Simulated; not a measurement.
**C2H2OS: rigid scan of one bond length from a Python script**

How does the energy of C2H2OS change as one bond is stretched? Wanted for C2H2OS: a rigid scan of one bond length. SMILES: OC#CS.

Program: the Python package of the program. Level of theory: Hartree-Fock/def2-SVP. These are calculated values, not measurements.

### 1 Starting point

Bond lengths: O1–C2 1.370 Å, C2–C3 1.230 Å, C3–S4 1.587 Å, O1–H5 0.951 Å, S4–H6 1.386 Å. Angles: O1–C2–C3 178.3°, C2–O1–H5 109.2°, C2–C3–S4 178.5°, C3–S4–H6 99.0°.

The script holds or builds the structure itself.

### 2 The code

scan_c2h2os.py reads:

```python
"""Stretching a bond of C2H2OS, the rest held rigid."""

import logging
import sys

import dft as az
import matplotlib.pyplot as plt
import numpy as np

logging.basicConfig(stream=sys.stdout, format="[%(levelname)s] %(message)s")
logger = logging.getLogger("c2h2os")
logger.setLevel(logging.INFO)

geometry_ang = [
    ("O", (1.9003, 0.4258, 0.6478)),
    ("C", (0.6462, 0.1371, 0.1767)),
    ("C", (-0.4692, -0.1571, -0.2498)),
    ("S", (-1.8923, -0.5679, -0.8208)),
    ("H", (2.5421, 0.2041, -0.0175)),
    ("H", (-2.6851, -0.106, 0.2175)),
]
geometry = az.Crystal.molecule()
for symbol, xyz in geometry_ang:
    geometry = geometry.atom(symbol, xyz)

symbols = [site.symbol for site in geometry.cartesian_sites]
start = np.array([site.position_ang for site in geometry.cartesian_sites])
axis = (start[4] - start[0]) / np.linalg.norm(start[4] - start[0])
moving = [4]
lengths, energies = [0.837, 0.875, 0.913, 0.951, 0.989, 1.027, 1.065, 1.122], []
for length in lengths:
    xyz = start.copy()
    xyz[moving] += (length - np.linalg.norm(start[4] - start[0])) * axis
    point = az.Crystal.molecule()
    for symbol, place in zip(symbols, xyz):
        point = point.atom(symbol, place.tolist())
    job = point.calculation().basis(gaussian="def2-SVP").functional("HF")
    r = job.run(threads=1, pin="off").report
    energies.append(r["free_energy_ev"])
    logger.info(f"r = {length:6.3f} A  E = {energies[-1]:.5f} eV  <S^2> = {abs(r['mean_field']['state']['spin_squared']):.3f}")

# quartic fit about the minimum
fit = np.polynomial.Polynomial.fit(lengths, np.array(energies) - min(energies), 4).convert()
roots = [r.real for r in fit.deriv().roots() if abs(r.imag) < 1e-9 and fit.deriv(2)(r.real) > 0]
r_e = min(roots, key=lambda r: abs(r - lengths[int(np.argmin(energies))]))
logger.info(f"minimum of the fit at {r_e:.4f} A, force constant {fit.deriv(2)(r_e):.2f} eV/A^2")
plt.figure(figsize=(4.5, 3))
plt.plot(lengths, np.array(energies) - min(energies), "o-")
plt.xlabel("bond length (A)")
plt.ylabel("E - E(min) (eV)")
plt.tight_layout()
plt.savefig("scan.png", dpi=100)
```

### 3 The input behind the calls

The package turns the script's settings into the engine's input (first run):

```yaml
crystal:
  periodic: [false, false, false]
  atoms:
    - { symbol: O, position_ang: [1.9003, 0.4258, 0.6478] }
    - { symbol: C, position_ang: [0.6462, 0.1371, 0.1767] }
    - { symbol: C, position_ang: [-0.4692, -0.1571, -0.2498] }
    - { symbol: S, position_ang: [-1.8923, -0.5679, -0.8208] }
    - { symbol: H, position_ang: [2.4653895836170743, 0.23059844081036865, 0.062019227204051716] }
    - { symbol: H, position_ang: [-2.6851, -0.106, 0.2175] }
basis:
  gaussian:
    orbitals: def2-SVP
hamiltonian:
  xc: hf
```

### 4 Running it

On the command line:

```console
$ python scan_c2h2os.py
```

The program printed:

```text
[INFO] r =  0.837 A  E = -14936.78180 eV  <S^2> = 0.000
[INFO] r =  0.875 A  E = -14937.07459 eV  <S^2> = 0.000
[INFO] r =  0.913 A  E = -14937.22519 eV  <S^2> = 0.000
[INFO] r =  0.951 A  E = -14937.26545 eV  <S^2> = 0.000
[INFO] r =  0.989 A  E = -14937.22049 eV  <S^2> = 0.000
[INFO] r =  1.027 A  E = -14937.11014 eV  <S^2> = 0.000
[INFO] r =  1.065 A  E = -14936.95013 eV  <S^2> = 0.000
[INFO] r =  1.122 A  E = -14936.64350 eV  <S^2> = 0.000
[INFO] minimum of the fit at 0.9482 A, force constant 60.28 eV/A^2
```

Run time: 4.8 s. Hardware: 1 thread of Arm Neoverse V1, shared host; peak memory 0.21 GiB.

### 5 What changed from run to run

The engine's inputs for some of the other runs:

Run 2, against run 1:

```diff
@@ -8 +8 @@
-    - { symbol: H, position_ang: [2.4653895836170743, 0.23059844081036865, 0.062019227204051716] }
+    - { symbol: H, position_ang: [2.4910447857406695, 0.22173624338001502, 0.03542464014760481] }
```

Run 3, against run 1:

```diff
@@ -8 +8 @@
-    - { symbol: H, position_ang: [2.4653895836170743, 0.23059844081036865, 0.062019227204051716] }
+    - { symbol: H, position_ang: [2.516699987864264, 0.21287404594966136, 0.008830053091157909] }
```

Run 6, against run 1:

```diff
@@ -8 +8 @@
-    - { symbol: H, position_ang: [2.4653895836170743, 0.23059844081036865, 0.062019227204051716] }
+    - { symbol: H, position_ang: [2.5936655942350484, 0.1862874536586005, -0.07095370807818263] }
```

### 6 The runs side by side

One row for each of the 8 runs:

| run | distance (Å) | energy from run 4 (eV) | SCF cycles | CPU time (s) |
| --- | --- | --- | --- | --- |
| 1 | 0.84 | 0.4837 | 11 | 0.42 |
| 2 | 0.88 | 0.1909 | 11 | 0.4 |
| 3 | 0.91 | 0.0403 | 11 | 0.41 |
| 4 | 0.95 | 0.0000 | 11 | 0.42 |
| 5 | 0.99 | 0.0450 | 11 | 0.42 |
| 6 | 1.03 | 0.1553 | 11 | 0.42 |
| 7 | 1.06 | 0.3153 | 11 | 0.42 |
| 8 | 1.12 | 0.6220 | 11 | 0.42 |

### 7 What came out

```
                        quantity     value
bond length at the fit's minimum  0.9482 Å
                   runs compared         8
                 range of energy  0.622 eV
      lowest point, distance (Å)      0.95
```

What this shows: The curve has its lowest point inside the range, at 0.95. The ends stand 0.484 and 0.622 eV above it. The distance scanned is the script's pair 0, 4. What to keep in mind:
- The rest of the molecule is held rigid at a force-field or estimated start geometry, and the basis set is modest; single-reference methods fail as a bond breaks.
- The orbitals are restricted, so S² is zero by construction.
